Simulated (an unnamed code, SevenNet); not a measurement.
## Bulk modulus of CaCO3 (R-3c, No. 167) at several levels of theory

No measured value is used here.

```tsv
level (code)	value (GPa)	cell (Å³/atom)
SevenNet-0 (SevenNet)	[?]	12.69
SevenNet-l3i5 (SevenNet)	68.5	12.71
LDA (unnamed code)	86.9	11.60
PBE (unnamed code)	[?]	12.67
PBEsol (unnamed code)	76.6	12.15
r²SCAN (unnamed code)	79.2	12.26
```

Complete the blanks.


- SevenNet-0 (SevenNet), value (GPa): 69.4
- PBE (unnamed code), value (GPa): 70.5

Each level is taken at its own relaxed cell. Cutoffs differ between the levels. The unnamed code's density-functional and Hartree–Fock values are scalar-relativistic unless marked +SOC, with PAW data made under PBE.

Machine-learned potentials (SevenNet-0, SevenNet-l3i5) are trained on DFT data, which may include these solids.
